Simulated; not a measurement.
The same path of BClH2 + H (5 atoms, charge 0, multiplicity 2) was run twice with different band settings. Lost on the way: B1–H2. Made: H2–H5.

Theory: UKS B3LYP-D4/6-31G*.

Relaxed end points:

```xyz
5
Properties=species:S:1:pos:R:3
B 0.003 0.000 -0.217
H 0.007 0.000 0.973
Cl 1.545 0.000 -1.046
H -0.987 0.000 -0.875
H 0.012 0.000 3.480
```

```xyz
5
Properties=species:S:1:pos:R:3
B 0.040 0.000 -0.585
H -0.019 0.000 2.356
Cl 1.579 0.000 -1.373
H -0.993 0.000 -1.183
H -0.027 0.000 3.100
```

Common settings: movable images 5; climbing image yes; spring 5.0 eV/Å²; start path through a guess of the saddle point; force threshold 0.03 eV/Å; iteration limit 60; end points relaxed.

| run | optimiser | largest step |
| --- | --- | --- |
| 1 | quadratic models (default) | default |
| 2 | fire | 0.02 Å |

Q: What does each run give, and how far can it be trusted?

A: Run 1: converged after 10 iterations, highest image 0.315 eV above the first end. A vibrational analysis at the climbing image gives 2 clearly imaginary modes (934i, 215i cm⁻¹): a point of higher order. A lower path may pass nearby, or the ends, which weren't checked, may share the extra mode.
Run 2: converged after 26 iterations, highest image 0.315 eV above the first end. Another band between the same ends (5 images) ends at a top of the same energy, where a vibrational analysis finds 2 clearly imaginary modes.

Wall times: B3LYP-D4/6-31G* relaxation (2 runs, 5 atoms), 4.4 to 5.4 s each; B3LYP-D4/6-31G* vibrational analysis, 13 s; B3LYP-D4/6-31G* path search (2 runs, 5 atoms), 34 to 78 s each. They ran on one thread of Intel Xeon 6975P-C (Granite Rapids). The times give a sense of scale, and aren't a controlled comparison. The hosts were shared with other jobs. The program was a development build.
